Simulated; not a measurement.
**H2LiOSi+: an energy map over angle O2–Si3–H4 and angle H5–Si3–H4**

A grid of calculations on H₂LiOSi, SMILES [Li][O][SiH2+], charge +1, to see where the energy is lowest and how it rises around there.

Method: RKS CAM-B3LYP-D4/def2-TZVP; program: unnamed code.

## 1. The starting structure

SMILES `[Li][O][SiH2+]`, 5 atoms, charge 1, spin multiplicity 1.

Atoms are counted from 1 here; the program's logs count them from 0.

Bond lengths: Li1–O2 1.742 Å, O2–Si3 1.570 Å, Si3–H4 1.493 Å, Si3–H5 1.493 Å. Angles: Li1–O2–Si3 180.0°, O2–Si3–H4 120.6°, O2–Si3–H5 120.6°, H4–Si3–H5 118.7°.

As a file:

```xyz
5
H2LiOSi
Li   -2.4377    0.1746    0.7767
O    -0.7815    0.0560    0.2488
Si    0.7112   -0.0509   -0.2268
H     1.3520   -1.3838   -0.4283
H     1.5173    1.1783   -0.4854
```

This geometry comes from a loose relaxation at PBE in a small basis, which is not shown.

## 2. Relaxing the molecule

input.yaml reads:

```yaml
crystal:
  periodic: [false, false, false]
  atoms:
    - { symbol: Li, position_ang: [-2.437701, 0.174596, 0.776729] }
    - { symbol: O, position_ang: [-0.781514, 0.055954, 0.248842] }
    - { symbol: Si, position_ang: [0.711226, -0.050934, -0.226797] }
    - { symbol: H, position_ang: [1.351986, -1.383806, -0.428296] }
    - { symbol: H, position_ang: [1.517273, 1.17834, -0.485438] }
total_charge: 1
basis:
  gaussian: { orbitals: def2-TZVP }
hamiltonian:
  xc: { name: CAM-B3LYP }
  dispersion: d4
output:
  forces: true
relax:
  f_tol: 0.003
  max_steps: 120
```

The run is started by

```bash
dft run input.yaml --threads 1 --pin off --max-ram 2560MiB --backend cpu --events-out ev --progress --plain --runs-dir out
```

Standard output (excerpt; [...] marks lines left out):

```text
Warning: RAYON_NUM_THREADS=1 ignored (pool sized by the plan → 1); use --threads N
[...]
Functional definition: CAM-B3LYP
[...]
629 factors; their error is unknown
238 factors; integrals over basis functions are off by at most 5.6e-6 eV
[...]
mean field -10157.56870285 eV, -373.2837647825 hartree, gradient 5.1e-5 eV, S^2 0.000000; 0 other end points of the search recorded, 0 dependent functions left out
[...]
reference -10157.56882820 eV, -373.2837693890 hartree; 13, 13 occupied and 81, 81 virtual orbitals, 629 factors
relax step   1: F+E_penalty+E_count = -10157.61963573 eV  Δ(F+E_penalty+E_count) = +0.000e0 eV  max|allowed force component| = 1.768e0 eV/Å  Δτ_max = 0.0000 Å  (26 SCF iters, accepted)
[...]
relax step   6: F+E_penalty+E_count = -10157.67701087 eV  Δ(F+E_penalty+E_count) = -5.004e-7 eV  max|allowed force component| = 3.668e-3 eV/Å  Δτ_max = 0.0002 Å  (19 SCF iters, accepted)
[...]
relax step   7: F+E_penalty+E_count = -10157.67701104 eV  Δ(F+E_penalty+E_count) = -1.698e-7 eV  max|allowed force component| = 4.361e-5 eV/Å  Δτ_max = 0.0001 Å  (18 SCF iters, accepted)
629 factors; their error is unknown
238 factors; integrals over basis functions are off by at most 5.5e-6 eV
[...]
mean field -10157.62634619 eV, -373.2858831359 hartree, gradient 2.1e-5 eV, S^2 0.000000; 1 other end points of the search recorded, 0 dependent functions left out
[...]
reference -10157.62647059 eV, -373.2858877075 hartree; 13, 13 occupied and 81, 81 virtual orbitals, 629 factors
Total energy: -10157.67713544 eV, -373.2877496066 hartree
Atom 0 at    -2.400423     0.171917     0.764730 Å, force     0.000007    -0.000002    -0.000015 eV/Å
Atom 1 at    -0.758625     0.054331     0.241678 Å, force    -0.000001     0.000003     0.000005 eV/Å
Atom 2 at     0.695590    -0.049812    -0.221574 Å, force     0.000026    -0.000002     0.000044 eV/Å
Atom 3 at     1.331439    -1.355600    -0.421919 Å, force    -0.000014     0.000024    -0.000017 eV/Å
Atom 4 at     1.493289     1.153314    -0.477873 Å, force    -0.000017    -0.000023    -0.000016 eV/Å
Dipole moment:    -0.960042     0.068760     0.305857 e Å
```

It took 18 s on 1 thread of Arm Neoverse V2, shared host; peak memory 0.16 GiB.

Along the way:

```
step  energy from step 1 (eV)  largest force component (eV/Å)
   1                   0.0000                          1.7682
   2                  -0.0465                          0.8796
   3                  -0.0573                          0.0843
   4                  -0.0574                          0.0078
   5                  -0.0574                          0.0040
   6                  -0.0574                          0.0037
   7                  -0.0574                          0.0000
```

Close pairs (by a distance rule), those that changed most:

```
  bond  before (Å)  after (Å)  change (Å)
O2–Si3       1.570      1.530      -0.041
Si3–H4       1.493      1.466      -0.026
Si3–H5       1.493      1.466      -0.026
Li1–O2       1.742      1.727      -0.015
```

## 3. Plan of the scan

First coordinate, angle O2–Si3–H4: 15 values from 95.9 to 145.9 °. Second coordinate, angle H5–Si3–H4: 15 values from 73.1 to 163.1 °.

Nothing else is relaxed (all other coordinates rigid). Energies count from the relaxed molecule at the same level.

Below, 3 of the grid's runs; all are launched alike.

## 4. The run at angle O2–Si3–H4 = 135.2°, angle H5–Si3–H4 = 150.2°

input.yaml reads:

```yaml
crystal:
  periodic: [false, false, false]
  atoms:
    - { symbol: Li, position_ang: [-2.253561, 0.964934, 0.716537] }
    - { symbol: O, position_ang: [-0.689645, 0.426815, 0.219041] }
    - { symbol: Si, position_ang: [0.69559, -0.049812, -0.221574] }
    - { symbol: H, position_ang: [1.331439, -1.3556, -0.421919] }
    - { symbol: H, position_ang: [0.761964, 1.414619, -0.245281] }
total_charge: 1
basis:
  gaussian: { orbitals: def2-TZVP }
hamiltonian:
  xc: { name: CAM-B3LYP }
  dispersion: d4
output:
  forces: true
```

The run is started by

```bash
dft run input.yaml --threads 1 --pin off --max-ram 2560MiB --backend cpu --events-out ev --progress --plain --runs-dir out
```

Standard output (excerpt; [...] marks lines left out):

```text
Warning: RAYON_NUM_THREADS=1 ignored (pool sized by the plan → 1); use --threads N
[...]
[... 1 set-up line as earlier in the session ...]
[...]
629 factors; their error is unknown
202 factors; integrals over basis functions are off by at most 3.9e-5 eV
[...]
mean field -10155.91203831 eV, -373.2228834833 hartree, gradient 2.1e-5 eV, S^2 0.000000; 0 other end points of the search recorded, 0 dependent functions left out
[...]
reference -10155.91216163 eV, -373.2228880153 hartree; 13, 13 occupied and 81, 81 virtual orbitals, 629 factors
Total energy: -10155.96321547 eV, -373.2247642093 hartree
Atom 0 at    -2.253561     0.964934     0.716537 Å, force    -0.020160    -0.050216     0.006499 eV/Å
Atom 1 at    -0.689645     0.426815     0.219041 Å, force    -2.646895    -2.104935     0.847210 eV/Å
Atom 2 at     0.695590    -0.049812    -0.221574 Å, force    -0.307458     1.975622     0.094535 eV/Å
Atom 3 at     1.331439    -1.355600    -0.421919 Å, force     0.028186    -0.140474    -0.008744 eV/Å
Atom 4 at     0.761964     1.414619    -0.245281 Å, force     2.946326     0.320004    -0.939500 eV/Å
Dipole moment:    -0.875974     0.160647     0.278908 e Å
```

Run time: 2.1 s. Hardware: 1 thread of Arm Neoverse V2, shared host; peak memory 0.14 GiB.

Energy on the map's scale: 165 kJ/mol.

## 5. Grid point angle O2–Si3–H4 = 120.9°, angle H5–Si3–H4 = 118.1°

input.yaml reads:

```yaml
crystal:
  periodic: [false, false, false]
  atoms:
    - { symbol: Li, position_ang: [-2.400604, 0.169091, 0.764792] }
    - { symbol: O, position_ang: [-0.75871, 0.053004, 0.241707] }
    - { symbol: Si, position_ang: [0.69559, -0.049812, -0.221574] }
    - { symbol: H, position_ang: [1.331439, -1.3556, -0.421919] }
    - { symbol: H, position_ang: [1.493296, 1.153309, -0.477876] }
total_charge: 1
basis:
  gaussian: { orbitals: def2-TZVP }
hamiltonian:
  xc: { name: CAM-B3LYP }
  dispersion: d4
output:
  forces: true
```

The run is started by

```bash
dft run input.yaml --threads 1 --pin off --max-ram 2560MiB --backend cpu --events-out ev --progress --plain --runs-dir out
```

Standard output (excerpt; [...] marks lines left out):

```text
Warning: RAYON_NUM_THREADS=1 ignored (pool sized by the plan → 1); use --threads N
[...]
[... 1 set-up line as earlier in the session ...]
[...]
629 factors; their error is unknown
202 factors; integrals over basis functions are off by at most 3.9e-5 eV
[...]
mean field -10157.62634355 eV, -373.2858830392 hartree, gradient 1.2e-5 eV, S^2 0.000000; 0 other end points of the search recorded, 0 dependent functions left out
[...]
reference -10157.62646795 eV, -373.2858876108 hartree; 13, 13 occupied and 81, 81 virtual orbitals, 629 factors
Total energy: -10157.67713280 eV, -373.2877495096 hartree
Atom 0 at    -2.400604     0.169091     0.764792 Å, force     0.000006     0.000027    -0.000014 eV/Å
Atom 1 at    -0.758710     0.053004     0.241707 Å, force     0.000211     0.003527    -0.000068 eV/Å
Atom 2 at     0.695590    -0.049812    -0.221574 Å, force    -0.000282    -0.005425     0.000147 eV/Å
Atom 3 at     1.331439    -1.355600    -0.421919 Å, force     0.001577     0.000841    -0.000525 eV/Å
Atom 4 at     1.493296     1.153309    -0.477876 Å, force    -0.001513     0.001030     0.000459 eV/Å
Dipole moment:    -0.960077     0.068234     0.305869 e Å
```

Wall time 2.1 s (1 thread of Arm Neoverse V2, shared host); peak memory 0.14 GiB.

That is 0 kJ/mol from the zero.

## 6. Grid point angle O2–Si3–H4 = 145.9°, angle H5–Si3–H4 = 124.5°

input.yaml reads:

```yaml
crystal:
  periodic: [false, false, false]
  atoms:
    - { symbol: Li, position_ang: [-2.023066, 1.521884, 0.642105] }
    - { symbol: O, position_ang: [-0.58138, 0.688416, 0.184081] }
    - { symbol: Si, position_ang: [0.69559, -0.049812, -0.221574] }
    - { symbol: H, position_ang: [1.331439, -1.3556, -0.421919] }
    - { symbol: H, position_ang: [1.360498, 1.239207, -0.435707] }
total_charge: 1
basis:
  gaussian: { orbitals: def2-TZVP }
hamiltonian:
  xc: { name: CAM-B3LYP }
  dispersion: d4
output:
  forces: true
```

The run is started by

```bash
dft run input.yaml --threads 1 --pin off --max-ram 2560MiB --backend cpu --events-out ev --progress --plain --runs-dir out
```

Standard output (excerpt; [...] marks lines left out):

```text
Warning: RAYON_NUM_THREADS=1 ignored (pool sized by the plan → 1); use --threads N
[...]
[... 1 set-up line as earlier in the session ...]
[...]
629 factors; their error is unknown
202 factors; integrals over basis functions are off by at most 3.9e-5 eV
[...]
mean field -10156.76728811 eV, -373.2543133338 hartree, gradient 2.8e-5 eV, S^2 0.000000; 0 other end points of the search recorded, 0 dependent functions left out
[...]
reference -10156.76741178 eV, -373.2543178785 hartree; 13, 13 occupied and 81, 81 virtual orbitals, 629 factors
Total energy: -10156.81826186 eV, -373.2561865845 hartree
Atom 0 at    -2.023066     1.521884     0.642105 Å, force    -0.012915    -0.020882     0.004140 eV/Å
Atom 1 at    -0.581380     0.688416     0.184081 Å, force    -1.736410    -1.593823     0.556146 eV/Å
Atom 2 at     0.695590    -0.049812    -0.221574 Å, force     0.726552     2.645423    -0.236124 eV/Å
Atom 3 at     1.331439    -1.355600    -0.421919 Å, force    -0.540192    -0.385568     0.172807 eV/Å
Atom 4 at     1.360498     1.239207    -0.435707 Å, force     1.562966    -0.645150    -0.496969 eV/Å
Dipole moment:    -0.884956     0.306729     0.281511 e Å
```

Wall time 2.1 s (1 thread of Arm Neoverse V2, shared host); peak memory 0.14 GiB.

On the map this point reads 83 kJ/mol.

## 7. All points together

216 points were computed, 9 more follow by symmetry. Energies in kJ/mol, from the relaxed molecule at the same level:

```
angle H5–Si3–H4 (°) ↓, angle O2–Si3–H4 (°) →  95.9  99.5  103.1  106.7  110.2  113.8  117.4  120.9  124.5  128.1  131.7  135.2  138.8  142.4  145.9
                                       163.1   103   102    105    110    119    131    147    165    187    213    241    271    304    337    370
                                       156.7    80    77     76     79     85     94    106    122    141    163    189    217    250    285    322
                                       150.2    63    57     54     54     57     63     72     84     99    118    140    165    195    228    264
                                       143.8    51    43     38     35     35     38     44     53     65     80     99    120    146    175    207
                                       137.4    46    35     27     22     20     21     24     30     39     51     65     83    104    129    157
                                       131.0    45    32     22     15     11      9     10     13     19     28     40     54     71     92    116
                                       124.5    50    35     23     14      8      4      2      3      7     13     21     32     46     63     83
                                       118.1    60    44     30     19     11      5      1      0      1      5     11     19     30     44     60
                                       111.7    76    58     42     30     20     12      6      3      2      4      7     13     22     32     45
                                       105.2    98    78     61     47     35     26     18     13     11     10     11     15     21     29     39
                                        98.8   125   104     86     70     57     46     37     30     26     23     23     24     28     34     42
                                        92.4   158   136    116     99     85     73     62     54     48     44     42     42     43     47     53
                                        86.0   198   175    154    136    120    107     95     86     78     72     69     67     67     69     72
                                        79.5   243   220    198    180    163    149    136    126    117    110    105    102    100    100    102
                                        73.1   292   269    248    229    212    197    184    173    164    156    149    145    142    141    141
```

The largest force on an atom (eV/Å) at each point:

| angle H5–Si3–H4 (°) ↓, angle O2–Si3–H4 (°) → | 95.9 | 99.5 | 103.1 | 106.7 | 110.2 | 113.8 | 117.4 | 120.9 | 124.5 | 128.1 | 131.7 | 135.2 | 138.8 | 142.4 | 145.9 |
| --- | --- | --- | --- | --- | --- | --- | --- | --- | --- | --- | --- | --- | --- | --- | --- |
| 163.1 | 2.18 | 2.19 | 2.16 | 2.19 | 2.38 | 2.58 | 2.78 | 2.97 | 3.37 | 3.78 | 4.19 | 4.56 | 4.89 | 5.14 | 5.31 |
| 156.7 | 1.97 | 1.98 | 1.98 | 1.97 | 1.98 | 2.18 | 2.39 | 2.60 | 2.82 | 3.22 | 3.66 | 4.10 | 4.54 | 4.96 | 5.31 |
| 150.2 | 1.76 | 1.74 | 1.73 | 1.73 | 1.74 | 1.76 | 1.95 | 2.16 | 2.38 | 2.62 | 3.04 | 3.49 | 3.96 | 4.46 | 4.93 |
| 143.8 | 1.67 | 1.53 | 1.46 | 1.43 | 1.43 | 1.47 | 1.55 | 1.71 | 1.92 | 2.14 | 2.46 | 2.87 | 3.32 | 3.81 | 4.31 |
| 137.4 | 1.64 | 1.45 | 1.28 | 1.16 | 1.10 | 1.12 | 1.20 | 1.34 | 1.52 | 1.72 | 1.94 | 2.31 | 2.72 | 3.16 | 3.63 |
| 131.0 | 1.84 | 1.55 | 1.28 | 1.03 | 0.84 | 0.75 | 0.79 | 0.95 | 1.18 | 1.45 | 1.73 | 2.00 | 2.28 | 2.57 | 2.99 |
| 124.5 | 2.19 | 1.86 | 1.52 | 1.18 | 0.85 | 0.55 | 0.38 | 0.49 | 0.78 | 1.11 | 1.45 | 1.78 | 2.12 | 2.44 | 2.75 |
| 118.1 | 2.64 | 2.28 | 1.91 | 1.53 | 1.16 | 0.78 | 0.39 | 0.01 | 0.39 | 0.78 | 1.16 | 1.53 | 1.91 | 2.28 | 2.63 |
| 111.7 | 3.13 | 2.76 | 2.39 | 2.00 | 1.63 | 1.24 | 0.86 | 0.53 | 0.37 | 0.59 | 0.94 | 1.31 | 1.70 | 2.09 | 2.46 |
| 105.2 | 3.63 | 3.27 | 2.90 | 2.52 | 2.15 | 1.77 | 1.40 | 1.07 | 0.82 | 0.75 | 0.90 | 1.19 | 1.54 | 1.92 | 2.29 |
| 98.8 | 4.11 | 3.76 | 3.40 | 3.03 | 2.67 | 2.30 | 1.94 | 1.61 | 1.32 | 1.13 | 1.10 | 1.23 | 1.48 | 1.80 | 2.15 |
| 92.4 | 4.52 | 4.20 | 3.86 | 3.51 | 3.16 | 2.80 | 2.45 | 2.12 | 1.82 | 1.58 | 1.46 | 1.44 | 1.55 | 1.77 | 2.05 |
| 86.0 | 4.83 | 4.55 | 4.24 | 3.92 | 3.59 | 3.26 | 2.92 | 2.60 | 2.30 | 2.08 | 1.99 | 1.89 | 1.89 | 1.99 | 2.08 |
| 79.5 | 4.93 | 4.72 | 4.47 | 4.20 | 3.92 | 3.62 | 3.31 | 3.01 | 2.72 | 2.64 | 2.56 | 2.48 | 2.39 | 2.40 | 2.49 |
| 73.1 | 4.62 | 4.56 | 4.43 | 4.25 | 4.05 | 3.81 | 3.55 | 3.31 | 3.27 | 3.22 | 3.16 | 3.09 | 3.01 | 2.93 | 2.96 |

## 8. Summary of results

| quantity | value |
| --- | --- |
| lowest point | angle O2–Si3–H4 = 120.9°, angle H5–Si3–H4 = 118.1°, 0 kJ/mol |
| highest computed point | angle O2–Si3–H4 = 145.9°, angle H5–Si3–H4 = 163.1°, 370 kJ/mol above the lowest |
| largest force on an atom (eV/Å) | 0.01 at angle O2–Si3–H4 = 120.9°, angle H5–Si3–H4 = 118.1° to 5.31 at angle O2–Si3–H4 = 145.9°, angle H5–Si3–H4 = 163.1°; 0.01 at the lowest point |
| time for the whole task | 8 min on 1 thread, shared host |

In words: The lowest computed point is at angle O2–Si3–H4 = 120.9°, angle H5–Si3–H4 = 118.1°, 0 kJ/mol from the relaxed molecule at the same level. The grid shows no well of another kind. The highest computed point, angle O2–Si3–H4 = 145.9°, angle H5–Si3–H4 = 163.1°, lies 370 kJ/mol above the lowest. Round the minimum the valley is somewhat tilted: raising angle O2–Si3–H4 shifts the best value of angle H5–Si3–H4 downwards (coupling k₁₂/√(k₁₁k₂₂) about 0.5).
